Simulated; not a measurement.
The same path of CH6OSi + H2 (11 atoms, charge 0, multiplicity 1) was run twice with different band settings. Lost on the way: Si1–O2, H10–H11. Made: Si1–H10, O2–H11.

Level of theory: RKS BLYP-D4/6-31G*.

Relaxed end points:

```xyz
11
Properties=species:S:1:pos:R:3
Si -0.491 0.502 -0.055
O -0.121 -0.395 1.317
C -1.066 -0.490 2.398
H -2.021 -0.940 2.066
H -0.621 -1.137 3.170
H -1.275 0.501 2.843
H 0.695 0.386 -0.952
H -0.746 1.946 0.280
H -1.714 -0.029 -0.751
H 2.065 -2.491 2.316
H 1.621 -1.984 1.986
```

```xyz
11
Properties=species:S:1:pos:R:3
Si -0.252 -0.082 -0.576
O 0.499 -0.231 2.396
C -0.713 -0.550 3.107
H -1.418 -1.148 2.495
H -0.511 -1.088 4.054
H -1.191 0.412 3.346
H 1.129 0.472 -0.466
H -1.241 0.759 0.158
H -0.637 -0.102 -2.027
H -0.297 -1.495 -0.085
H 0.957 -1.079 2.214
```

Common settings: movable images 9; climbing image yes; spring 5.0 eV/Å²; optimiser quadratic models (default); start path through a guess of the saddle point; iteration limit 60; end points relaxed.

| run | force threshold |
| --- | --- |
| 1 | 0.03 eV/Å |
| 2 | 0.5 eV/Å |

Question: What does each run give, and how far can it be trusted?

Answer: Run 1: converged after 21 iterations, highest image 2.169 eV above the first end. Neighbouring images differ by up to 1.4 eV, so the band resolves the path poorly. A vibrational analysis at the climbing image gives one clearly imaginary mode, 1226i cm⁻¹: a first-order saddle point.
Run 2: converged after 13 iterations, highest image 2.185 eV above the first end. The threshold of 0.5 eV/Å is loose, so the images may lie well off the minimum-energy path. Neighbouring images differ by up to 1.4 eV, so the band resolves the path poorly. The order of the point at the top wasn't checked.
The orbitals stay closed-shell, which can raise the energy where a bond breaks towards radicals; this wasn't checked here.

Wall times: BLYP-D4/6-31G* relaxation (2 runs, 11 atoms), 37 to 70 s each; BLYP-D4/6-31G* vibrational analysis, 86 s; BLYP-D4/6-31G* path search (2 runs, 11 atoms), 4.3 to 6.7 min each. They ran on one thread of Arm Neoverse V1. Launch command: `dft run input.yaml --threads 1 --pin off --max-ram 2048MiB --backend cpu --events-out ev --progress --plain --runs-dir out`. This isn't a like-for-like benchmark. The hosts were shared with other jobs. The program was a development build.
